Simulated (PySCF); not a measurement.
## Assignment exercise: C₄H₅N

Mapped SMILES: `[N:1]#[C:2][CH:3]1[CH2:4][CH2:5]1` (H(Xn): hydrogen on atom n). Ha(C4), Ha(C5) are cis to C2 on the ring; Hb(C4), Hb(C5) are trans to C2 on the ring.

- couplings computed with B3LYP/pcJ-2
- σ from GIAO-B97-2/pcSseg-2
- PBE0-D3(BJ)/def2-TZVP structure
- code: PySCF
- no solvent model, relativity neglected, a single conformation, equivalent nuclei averaged

Referencing at the same level of theory: 13C (185.38 ppm) and 1H (31.64 ppm) vs TMS.

Q: Assign these signals to the numbered atoms. 13C{1H} NMR (computed): δ 127.6 (C), 9.8 (CH2), -1.7 (CH).

A: 
| δ (ppm) | atoms | environment | reason |
| --- | --- | --- | --- |
| 127.6 | C2 | nitrile carbon | typical of a nitrile |
| 9.8 | C4/C5 | three-membered-ring carbon | carbons of three-membered rings are unusually shielded |
| -1.7 | C3 | three-membered-ring carbon | – |

Q: Assign these signals to the numbered atoms. 1H NMR (400 MHz, computed): δ 1.05 (tt, J = 10.1, 5.7 Hz, 1H), 0.89 (m, 2H), 0.77 (m, 2H).

A: 
1.05 → H(C3), hydrogen on a three-membered-ring carbon: cyclopropane-type protons are shielded by the ring
0.89 → Ha(C4)/Ha(C5), hydrogen on a three-membered-ring carbon
0.77 → Hb(C4)/Hb(C5), hydrogen on a three-membered-ring carbon

Ha(C4)/Ha(C5) and Hb(C4)/Hb(C5) lie closer than the usual error of such a calculation, so a measured spectrum could show them in the other order.

Splittings below 1 Hz are ignored in the labels, and close J values are merged. Couplings among chemically equivalent protons are left out too, so labels in AA′BB′ or AA′XX′ sets are apparent multiplicities. Shifts are as computed. Against solution values, carbons near 30 ppm lie about +3 ppm off and those near 130 ppm about +7 ppm. Of 1211 compounds with measured shifts, 218 miss one by over three times the rms of a fit or turn the order of signals round; such compounds aren't used in these exercises.

Wall time of the runs with 10 atoms in the input: B97-2/pcSseg-2 NMR shielding, 14 s; B3LYP/pcJ-2 indirect spin-spin coupling, 51 s. They ran on one thread of Intel Xeon 6975P-C. This isn't a like-for-like benchmark. The hosts were shared, so the times are rough.
